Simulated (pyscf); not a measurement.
**Routes from H₂N–Zr(NH₂)(NH₂)–OH (SMILES [NH2][Zr]([NH2])([NH2])[OH]) + H• (SMILES [H])**

Candidate steps break at most two bonds and form at most two. Each was searched with GFN2-xTB (tblite) first. PySCF, gas phase, ωB97X-D3(BJ)/def2-SVP geometries. Energies: ωB97M-D3(BJ)/def2-TZVP, kJ/mol, from the separated reactants, doublet surface; ΔG‡ with ideal gas, 1 atm, RRHO with modes under 100 cm⁻¹ raised to 100, one conformer, R ln 2 for chiral ones without a mode under 150 cm⁻¹.

| products | type | ΔE‡ | ΔE | ΔG‡ 298 K | ΔG‡ 900 K | ν‡ (cm⁻¹) |
|---|---|---|---|---|---|---|
| [H₂N–Zr(NH₂)–NH₂]• + H₂O | substitution at O | 64.6 | +23.4 | 94.8 | 157.2 | 1845i |
| [HN–Zr(NH₂)(NH₂)–OH]• + H₂ | hydrogen abstraction | 67.6 | +33.7 | 84.4 | 139.3 | 1229i |

Row 1: On the product side the descent ends in an adduct with a O–Zr contact (not fully relaxed), 48.4 kJ/mol under the separated species and 81.9 kJ/mol under the saddle at ωB97X-D3(BJ)/def2-TZVP. 

Plain bond fissions and candidates not yet searched are not listed, and one of them may be faster. Each barrier is that of the saddle found; lower ones may exist. Open-shell species with a d-block atom are single-reference here; other states, and whether the spin sits on metal or ligand, were not checked. Elements past Kr carry the def2 core potentials, without spin-orbit coupling.
